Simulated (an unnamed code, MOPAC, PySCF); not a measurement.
System: thiooxirane, C$_{2}$H$_{4}$S, charge 0, multiplicity 1. SMILES: C1CS1
Structure (B3LYP-D3(BJ)/def2-TZVP (unnamed code) minimum search):
```xyz
7

C      0.0060    -0.7464    -0.7914
S     -0.0041     0.0076     0.8672
C      0.0015     0.7325    -0.8043
H     -0.9035    -1.2637    -1.0683
H      0.9212    -1.2581    -1.0598
H      0.9136     1.2450    -1.0816
H     -0.9112     1.2394    -1.0901
```

Property: vertical ionisation energy to the doublet, in eV. Terms: non-relativistic; UHF or UKS for open shells; valence correlation only; six Cartesian d functions in 6-31G* and its kin unless marked 5d; spin-orbit terms left out; dispersion terms only where a functional's name holds one; each state is the SCF solution reached for its charge and spin. First-principles rows: single points at B3LYP-D3(BJ) geometries (unnamed code). Semi-empirical rows: differences of heats of formation at the shared geometry for vertical values.

```tsv
level	program	vertical ionisation energy to the doublet (eV)
PM6	MOPAC	8.78
HF/6-31G*	unnamed code	7.86
PBE/6-31G*	unnamed code	8.85
B3LYP/STO-3G	unnamed code	6.72
B3LYP/3-21G	unnamed code	9.12
B3LYP/6-31G*	unnamed code	8.92
MP2/6-31G*	unnamed code	8.64
B3LYP/def2-TZVPD	unnamed code	9.00
M06-2X/def2-TZVPD	PySCF	9.10
wB97M-V/def2-TZVPD	unnamed code	9.04
```

No value to compare with is used here. The 7 habitual levels span 6.72 (B3LYP/STO-3G) to 9.12 eV (B3LYP/3-21G); M06-2X/def2-TZVPD gives 9.10.

The levels are drawn from those run, B3LYP/6-31G* more often than the rest, none by its result; runs whose electronic state is in doubt are left out.
